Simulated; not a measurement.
**hcp Be: work function of the (10-10) face by level of theory**

No measured value is used here.

```tsv
level (code)	value (eV)
PBE	4.50
PBEsol	4.55
r²SCAN	4.51
HSE06	4.49
```

Computed faces are unreconstructed. The HSE06 slab has 12 atoms, the others 14; slab thickness and k mesh can shift a work function by a few hundredths of an eV, so the small differences between HSE06 and the other levels don't rank them. HSE06: exact exchange on metals is sensitive to the k mesh and can open a false gap. HSE06: the run warned that the count of filled bands differs between k points. Values are at the level's own relaxed cell; HSE06 at the r²SCAN cell. The program's density-functional and Hartree–Fock values are scalar-relativistic unless marked +SOC, with PAW data made under PBE.

The program is an electronic-structure code.
